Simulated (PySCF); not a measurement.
Calculation: PBE-D3(BJ)/def2-TZVP // PBE0-D3(BJ)/def2-TZVP (PySCF). All species are isolated molecules in the gas phase. One relaxed conformer stands for a flexible species; it need not be the lowest. 

Reference species (SMILES): `C/C=C/C` (neutral, multiplicity 1).

```
Quantity         Value
-------------  -------
HOMO–LUMO gap  5.48 eV
```

Changed species: `C=CCC` (C–C–C–C torsion 120°).

What does the change do to the HOMO–LUMO gap?

the HOMO–LUMO gap goes up by 0.12 eV, to 5.60 eV.
